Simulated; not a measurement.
Surface energy of the (10-10) face (lowest termination tried) of wurtzite InN at several levels of theory

No measured value is used here.

```csv
level (code),value (J/m²)
PBE,1.19
PBEsol,(withheld)
r²SCAN,1.44
```

Complete the blanks.


- PBEsol, value (J/m²): 1.36

Computed faces are unreconstructed. Each level is taken at its own relaxed cell. The program's density-functional and Hartree–Fock values are scalar-relativistic unless marked +SOC, with PAW data made under PBE.
